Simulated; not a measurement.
We consider rock-salt RbF, described by revPBE (plane waves, PAW).

Numerical settings: plane-wave cutoff 520 eV, 10×10×10 k mesh, Fermi–Dirac smearing 0.01 eV, scalar-relativistic PAW data made under PBE.

On both sides of the equilibrium volume: at 25.038 Å³/atom the pressure is 0.41 GPa and the direct gap at Γ 5.593 eV; at 26.060 Å³/atom they are -0.36 GPa and 5.421 eV. The fitted bulk modulus is 19.3 GPa.

Work out the volume deformation potential of this gap and its pressure coefficient, in two ways.

a_V = dE_g/d ln V = (5.421 − 5.593)/ln(26.060/25.038) = -4.30 eV. Since dP = −B d ln V, dE_g/dP = −a_V/B = 223 meV/GPa. Straight from the pressures: (5.593 − 5.421)/(0.41 − (-0.36)) = 223 meV/GPa. At this level and over this range the gap at Γ widens under pressure.

Spin–orbit coupling is not included.

Note: the cell is over a tenth larger than the published one: the level's own overestimate first of all, though another phase or state, or a fault of the published cell, is possible.

The program is a code for electronic structure.
